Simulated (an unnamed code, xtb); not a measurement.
**Loss of CH4: C3H4F2 → C2F2 + CH4**

Species: C3H4F2 (cis-1,2-difluorocyclopropane) `FC1CC1F`, singlet; C2F2 `FC#CF`, singlet; CH4 (methane) `C`, singlet. 

Shapes, held fixed at every level: PBE0-D4/def2-TZVP. Programs: unnamed code, xtb 6.7.1. Electronic energies: no zero-point or thermal term.

```
               level                    kind  ΔE (kJ/mol)  less CCSD(T)/CBS estimate core time (sum over the molecules)
            GFN1-xTB          semi-empirical       +199.5                      -40.0                                  –
 B3LYP-D4/def2-TZVPP           global hybrid       +227.6                      -11.9                               14 s
  wB97X-V/def2-TZVPP  range-separated hybrid       +263.9                      +24.4                               28 s
   B2PLYP/def2-TZVPP           double hybrid       +225.2                      -14.3                               19 s
      MP2/def2-TZVPP     perturbation theory       +240.3                       +0.8                                  –
  CCSD(T)/def2-TZVPP   coupled cluster or CI       +237.7                       -1.8                            5.7 min
     CCSD/def2-TZVPP   coupled cluster or CI       +239.5                        0.0                                  –
CCSD(T)/CBS estimate   coupled cluster or CI       +239.5                        0.0                            7.9 min
```

The highest level, CCSD(T)/CBS estimate, gives ΔE = +239.5 kJ/mol; the levels span +199.5 to +263.9. The column of differences is taken from that level and isn't an error. No measured value is set beside it here. The CBS estimate extrapolates MP2 from def2-TZVPP and def2-QZVPP and adds CCSD(T) − MP2 in the triple-zeta set, cores frozen. Core time is wall time times threads, on shared x86 and Arm servers, and rough.

Run times on various AMD EPYC and Arm Neoverse processors (where recorded), for example: PBE0-D4/def2-TZVP vibrational analysis in the unnamed code (2 runs, 4 to 5 atoms), 1.7 to 19 s each on 2 threads. Some hosts were shared, and the unnamed code was a development build.
